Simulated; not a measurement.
**How the smallest direct gap on the k points sampled of 4H SiC moves with the method**

No measured value is used here.

```
level (code)           value (eV)
---------------------  ----------
LDA                 3.27
BLYP                3.61
PBE                    …
r²SCAN                 …
HSE06               4.34
PBE0                5.07
r²SCAN0             5.34
Hartree–Fock       11.16
G0W0@PBE               …
```

Q: Complete the blanks.

A: 
- PBE, value (eV): 3.32
- r²SCAN, value (eV): 3.75
- G0W0@PBE, value (eV): 4.47

At these levels the smallest gap is indirect and lower: LDA 2.15, BLYP 2.50, PBE 2.20, r²SCAN 2.57, HSE06 3.11, PBE0 3.83, r²SCAN0 4.06, Hartree–Fock 9.62, G0W0@PBE 3.25 eV. Computed values are for a static lattice.  G0W0@PBE: the correction to the complete basis was taken at k points off the band edges. Values are at the measured cell. Cutoffs and k meshes differ between the levels. The program's density-functional and Hartree–Fock values are scalar-relativistic unless marked +SOC, with PAW data made under PBE.
